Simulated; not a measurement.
hcp Tc was calculated with LDA (PAW).

Settings: plane-wave cutoff 520 eV, 30×30×16 k mesh (along the axes of the cell as run), Fermi–Dirac smearing of 0.055 eV width, no spin polarisation, scalar-relativistic PAW data made under PBE.

Computed at the level's own relaxed cell.

Hill averages of the elastic tensor: K = 342.7 GPa, G = 160.5 GPa. Volume 13.773 Å³/atom, mean atomic mass 98.000 u.

Q: Work out the density, the sound velocities of a polycrystal and the elastic Debye temperature, and Pugh's ratio at this level.

A: ρ = 1.66054 × 98.000/13.773 = 11.815 g/cm³. v_l = √[(K + 4G/3)/ρ] = 6.864 km/s and v_t = √(G/ρ) = 3.686 km/s. The mean follows from 3/v_m³ = 1/v_l³ + 2/v_t³: v_m = 4.116 km/s. Θ_D = (ħ/k_B) v_m (6π²/V)^(1/3) = 76.38 K Å s/km × 4.116 × 1.6261 Å⁻¹ = 511 K, counting all atoms of the cell. K/G = 2.14, to be set beside Pugh's rough bound of 1.75 between brittle and ductile metals.
